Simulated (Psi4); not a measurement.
# C3H8O2 (2-methoxyethanol): BLYP/def2-SVP

Aim: the energy change on altering one bond length of C3H8O2 (2-methoxyethanol) at BLYP/def2-SVP, from 2 runs. Input form: a Python script.

The calculation is run with Psi4 1.11.

5 further runs of the same task are left out: 4 that didn't finish, 1 set aside as unsound or not needed.

## Step 1: Starting point

C3H8O2: 13 atoms, total charge 0, spin state singlet. As SMILES, `COCCO`. The coordinates come from a PBE0-D4/def2-TZVP relaxation. This is a higher conformer, about 14 kJ/mol above the lowest found by a separate search.

Bond lengths: C1–O2 1.400 Å, O2–C3 1.400 Å, C3–C4 1.514 Å, C4–O5 1.410 Å, C1–H6 1.090 Å, C1–H7 1.099 Å, C1–H8 1.099 Å, C3–H9 1.104 Å, C3–H10 1.100 Å, C4–H11 1.097 Å, C4–H12 1.092 Å, O5–H13 0.960 Å. Some angles: C1–O2–C3 112.6°, O2–C3–C4 108.4°, C3–C4–O5 111.7°, O2–C1–H6 107.6°, O2–C1–H7 111.5°, O2–C1–H8 111.5°, O2–C3–H9 110.5°, O2–C3–H10 111.2°, C4–C3–H9 109.9°, C4–C3–H10 109.6°.

## Step 2: Energy and gradient at BLYP/def2-SVP

c3h8o2.xyz

```xyz
13
C3H8O2
C      1.500200     1.121600     0.970800
O      0.162300     0.848100     0.662000
C      0.024000    -0.208700    -0.245700
C     -1.449900    -0.403900    -0.532700
O     -1.668200    -1.449700    -1.452500
H      1.513200     1.951300     1.677800
H      1.992500     0.253600     1.431600
H      2.070300     1.406800     0.075800
H      0.451300    -1.136400     0.173800
H      0.558800     0.001400    -1.184200
H     -1.986600    -0.567200     0.410500
H     -1.854700     0.501700    -0.988300
H     -1.427800    -2.279900    -1.033700
```

run.py

```python
import psi4

psi4.set_memory('1600 MB')
psi4.set_num_threads(1)
psi4.set_output_file('output.dat', False)

with open('c3h8o2.xyz') as f:
    atoms = ''.join(f.readlines()[2:])
mol = psi4.geometry('0 1\n' + atoms + 'symmetry c1\nno_reorient\nno_com')

options = {'basis': 'def2-SVP', 'puream': True, 'e_convergence': 1e-09, 'd_convergence': 1e-08, 'scf_type': 'pk', 'dft_radial_points': 99, 'dft_spherical_points': 590}
psi4.set_options(options)

result = psi4.gradient('blyp', molecule=mol)
print('gradient / Eh bohr^-1')
print(result.np.round(6))
```

Started as:

```console
python run.py
```

output.dat:

```text
[...]
  Running in c1 symmetry.
[...]
  Nuclear repulsion =  189.566255657449375
[...]
  Multiplicity = 1
[...]
  Nalpha       = 21
  Nbeta        = 21
[...]
    Number of basis functions: 110
[...]
   @RKS iter   1:  -268.74955809646622   -1.90987e-02   8.88913e-03 DIIS/ADIIS
[...]
   @RKS iter  12:  -269.23950789469973   -3.06954e-12   6.58200e-09 DIIS
[...]
    Orbital Energies [Eh]
    ---------------------
    Doubly Occupied:
       1A    -18.780988     2A    -18.773717     3A     -9.965270
       4A     -9.961936     5A     -9.960003     6A     -0.934434
       7A     -0.910005     8A     -0.670041     9A     -0.590375
      10A     -0.540290    11A     -0.457886    12A     -0.435917
      13A     -0.422133    14A     -0.395740    15A     -0.373650
      16A     -0.343668    17A     -0.326354    18A     -0.274428
      19A     -0.266461    20A     -0.214986    21A     -0.206615
[...]
  @RKS Final Energy:  -269.23950789469973
   => Energetics <=
    Nuclear Repulsion Energy =            189.5662556574493749
    One-Electron Energy =                -741.8687510047338947
    Two-Electron Energy =                 319.4326617985077519
    DFT Exchange-Correlation Energy =     -36.3696743459229026
    Empirical Dispersion Energy =           0.0000000000000000
    VV10 Nonlocal Energy =                  0.0000000000000000
    Total Energy =                       -269.2395078946997273
[...]
 Multipole Moments:
 ------------------------------------------------------------------------------------
     Multipole            Electronic (a.u.)      Nuclear  (a.u.)        Total (a.u.)
 ------------------------------------------------------------------------------------
 L = 1.  Multiply by 2.5417464519 to convert [e a0] to [Debye]
 Dipole X            :         19.9811025          -19.4346994            0.5464032
 Dipole Y            :          2.7656129           -3.0755293           -0.3099163
 Dipole Z            :          9.0800313           -8.7046455            0.3753858
 Magnitude           :                                                    0.7317917
[...]
  -Total Gradient:
     Atom            X                  Y                   Z
    ------   -----------------  -----------------  -----------------
       1        0.003310676286    -0.001458118399    -0.001074618272
       2        0.007460078666    -0.007149474845    -0.005599513959
       3        0.003023500004    -0.002683267497    -0.001474697842
       4        0.000434555526     0.006100807276     0.002438684940
       5        0.006640819279    -0.003882003894     0.016868784434
       6       -0.001520381590    -0.008826139591    -0.007596884609
       7       -0.007094481597     0.008506096872    -0.004962043695
       8       -0.007841615835    -0.003068555020     0.008705604106
       9       -0.004380701315     0.010432222086    -0.002918234419
      10       -0.005508815982    -0.000445594059     0.010221852019
      11        0.005384897986    -0.000300416081    -0.011096953820
      12        0.004081709255    -0.010107945888     0.003671966876
[...]
```

Standard output:

```text
gradient / Eh bohr^-1
[[ 0.003311 -0.001458 -0.001075]
 [ 0.00746  -0.007149 -0.0056  ]
 [ 0.003024 -0.002683 -0.001475]
 [ 0.000435  0.006101  0.002439]
 [ 0.006641 -0.003882  0.016869]
 [-0.00152  -0.008826 -0.007597]
 [-0.007094  0.008506 -0.004962]
 [-0.007842 -0.003069  0.008706]
 [-0.004381  0.010432 -0.002918]
 [-0.005509 -0.000446  0.010222]
 [ 0.005385 -0.0003   -0.011097]
 [ 0.004082 -0.010108  0.003672]
 [-0.003986  0.012881 -0.007184]]
```

Run time: 51 s. Hardware: 1 thread of Intel Xeon Platinum 8275CL at 3.00GHz (Skylake/Cascade Lake), shared host; peak memory 0.57 GiB.

## Step 3: The distorted shape: the energy at BLYP/def2-SVP

c3h8o2.xyz

```xyz
13
C3H8O2
C      1.569347     1.649976     1.424629
O      0.231447     1.376476     1.115829
C      0.024000    -0.208700    -0.245700
C     -1.449900    -0.403900    -0.532700
O     -1.668200    -1.449700    -1.452500
H      1.582347     2.479676     2.131629
H      2.061647     0.781976     1.885429
H      2.139447     1.935176     0.529629
H      0.451300    -1.136400     0.173800
H      0.558800     0.001400    -1.184200
H     -1.986600    -0.567200     0.410500
H     -1.854700     0.501700    -0.988300
H     -1.427800    -2.279900    -1.033700
```

c3h8o2.py

```python
import psi4

psi4.set_memory(1600000000)
psi4.set_num_threads(1)
psi4.set_output_file('c3h8o2.out', False)

with open('c3h8o2.xyz') as f:
    atoms = ''.join(f.readlines()[2:])
geom = psi4.geometry('0 1\n' + atoms + 'symmetry c1\nno_reorient\nno_com')

options = {'reference': 'rks', 'puream': True, 'e_convergence': 1e-09, 'd_convergence': 1e-08, 'scf_type': 'pk', 'dft_radial_points': 99, 'dft_spherical_points': 590}
psi4.set_options(options)

e, wfn = psi4.energy("blyp/def2-SVP", molecule=geom, return_wfn=True)
print(f'blyp/def2-SVP energy: {e:.10f} Eh')
```

Started as:

```console
python c3h8o2.py
```

c3h8o2.out:

```text
[...]
  Running in c1 symmetry.
[...]
  Nuclear repulsion =  173.488853159232832
[...]
  Multiplicity = 1
[...]
  Nalpha       = 21
  Nbeta        = 21
[...]
    Number of basis functions: 110
[...]
   @RKS iter   1:  -268.69252737864934   -4.19146e-01   8.65084e-03 DIIS/ADIIS
[...]
   @RKS iter  13:  -269.15901765852965   -3.24007e-12   3.82802e-09 DIIS
[...]
    Orbital Energies [Eh]
    ---------------------
    Doubly Occupied:
       1A    -18.797293     2A    -18.768712     3A     -9.982592
       4A     -9.976923     5A     -9.948465     6A     -0.931584
       7A     -0.842839     8A     -0.669791     9A     -0.561516
      10A     -0.553177    11A     -0.463267    12A     -0.412691
      13A     -0.386851    14A     -0.366639    15A     -0.366013
      16A     -0.344457    17A     -0.332935    18A     -0.288420
      19A     -0.244137    20A     -0.224863    21A     -0.179275
[...]
  @RKS Final Energy:  -269.15901765852965
   => Energetics <=
    Nuclear Repulsion Energy =            173.4888531592328320
    One-Electron Energy =                -709.9898632597704591
    Two-Electron Energy =                 303.5385193625752436
    DFT Exchange-Correlation Energy =     -36.1965269205672513
    Empirical Dispersion Energy =           0.0000000000000000
    VV10 Nonlocal Energy =                  0.0000000000000000
    Total Energy =                       -269.1590176585296490
[...]
 Multipole Moments:
 ------------------------------------------------------------------------------------
     Multipole            Electronic (a.u.)      Nuclear  (a.u.)        Total (a.u.)
 ------------------------------------------------------------------------------------
 L = 1.  Multiply by 2.5417464519 to convert [e a0] to [Debye]
 Dipole X            :         17.5792670          -17.2133282            0.3659388
 Dipole Y            :        -14.6556867           13.8987316           -0.7569552
 Dipole Z            :         -5.8732875            5.8747674            0.0014798
 Magnitude           :                                                    0.8407702
[...]
```

The script printed:

```text
blyp/def2-SVP energy: -269.1590176585 Eh
```

It took 41 s on 1 thread of Intel Xeon Platinum 8275CL at 3.00GHz (Skylake/Cascade Lake), shared host; peak memory 0.57 GiB.

## Step 4: Summary of results

Level: BLYP/def2-SVP.

| quantity | value |
| --- | --- |
| first shape: total energy | -269.23951 Eh |
| first shape: dipole moment | 1.86 D |
| first shape: HOMO energy | -5.62 eV |
| first shape: LUMO energy | 0.69 eV |
| first shape: HOMO–LUMO gap | 6.31 eV |
| first shape: largest force on an atom | 0.953 eV/Å |
| distorted shape: total energy | -269.15902 Eh |
| distorted shape: dipole moment | 2.14 D |
| distorted shape: HOMO energy | -4.88 eV |
| distorted shape: LUMO energy | -2.79 eV |
| distorted shape: HOMO–LUMO gap | 2.08 eV |
| energy change with the O2–C3 bond stretched from 1.400 to 2.100 Å | 2.190 eV |

What this shows: One bond (distorted shape) is far stretched, which a spin-restricted single reference describes badly; a broken-symmetry solution may lie lower. With the O2–C3 bond stretched from 1.400 to 2.100 Å the energy rises by 2.19 eV (51 kcal/mol). The first shape isn't relaxed at this level, so the change isn't measured from a minimum. A restricted reference can't describe the breaking bond well at this length. The largest force (first shape) is 0.95 eV/Å: the shape isn't a stationary point for this species at this level.
